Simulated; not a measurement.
Bulk modulus B0 (GPa) of solids drawn from the class of intermetallic compounds, at two levels: PBE (PAW), and PBE0 (PAW).

```json
[
 {"solid": "antifluorite Mg₂Ge", "PBE": "49.6", "PBE0": "55.1", "shift (%)": "+11.1"},
 {"solid": "antifluorite Mg₂Sn", "PBE": "40.4", "PBE0": "46.1", "shift (%)": "+14.1"},
 {"solid": "CsCl-type PdIn", "PBE": "109", "PBE0": "128", "shift (%)": "+17.4"},
 {"solid": "L1₂ (Cu3Au-type) Ni₃Fe", "PBE": "195", "PBE0": "188", "shift (%)": "-3.6"},
 {"solid": "L1₂ (Cu3Au-type) Ni₃Al", "PBE": "182", "PBE0": "183", "shift (%)": "+0.5"},
 {"solid": "fluorite AuAl₂", "PBE": "105", "PBE0": "117", "shift (%)": "+11.4"},
 {"solid": "L1₂ (Cu3Au-type) Al₃Sc", "PBE": "86.6", "PBE0": "94.6", "shift (%)": "+9.2"},
 {"solid": "fluorite PtAl₂", "PBE": "129", "PBE0": "140", "shift (%)": "+8.5"}
]
```

The shifts run from -3.6 % to +17.4 %, with a median of +10.2 %.

Of 8 rows, PBE0 is the larger in 7 and the smaller in 1.

The program's runs of these crystals have no spin polarisation, but for L1₂ (Cu3Au-type) Ni3Fe, L1₂ (Cu3Au-type) Ni3Al. Meta-GGAs and exact exchange favour moments, which can bear on L1₂ (Cu3Au-type) Ni3Fe, L1₂ (Cu3Au-type) Ni3Al.

Density-functional runs with spin start from parallel moments for L1₂ (Cu3Au-type) Ni3Fe, parallel moments for L1₂ (Cu3Au-type) Ni3Al.

Spin–orbit coupling is left out, also for the solids with elements from indium on (antifluorite Mg2Sn, CsCl-type PdIn, fluorite AuAl2, fluorite PtAl2); its size isn't shown.

Exact exchange on metals is sensitive to the k mesh.

Each level is taken at its own relaxed cell. Caveats: the gap of the solid is closed in this run (PBE: antifluorite Mg2Sn). The program's density-functional and Hartree–Fock values are scalar-relativistic unless marked +SOC, with PAW data made under PBE.
